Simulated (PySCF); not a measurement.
C3H8, triplet, at the geometry of the source list (a higher spin typed on purpose: for a closed-shell molecule this is an excited state).

Here is a job for PySCF.
```python
from pyscf import gto, scf

mol = gto.Mole()
mol.atom = '''
    C     1.12840000    0.51630000   -0.31860000
    C     0.13190000   -0.60600000   -0.05960000
    C    -1.22700000   -0.06370000    0.36310000
    H     2.09270000    0.11340000   -0.61920000
    H     0.76850000    1.17070000   -1.10960000
    H     1.27120000    1.11390000    0.57910000
    H     0.52000000   -1.26200000    0.72310000
    H     0.01720000   -1.20520000   -0.96590000
    H    -1.92660000   -0.87630000    0.54410000
    H    -1.13690000    0.52100000    1.27610000
    H    -1.63960000    0.57770000   -0.41260000
'''
mol.basis = 'cc-pvdz'
mol.spin = 2
mol.verbose = 4
mol.build()

mf = scf.UHF(mol)
mf.kernel()
```

Task: What does this run give for the HOMO energy, nuclear repulsion energy, dipole moment, number of basis functions, total energy, <S^2>?

Result: 
```
Item                             Result
-------------------------  ------------
HOMO energy                    -1.81 eV
nuclear repulsion energy     82.9765 Eh
dipole moment                    2.33 D
number of basis functions            82
total energy               -117.8898 Eh
<S^2>                             2.011
```

These values belong to the state on which the SCF converged, which isn't shown to be the lowest.
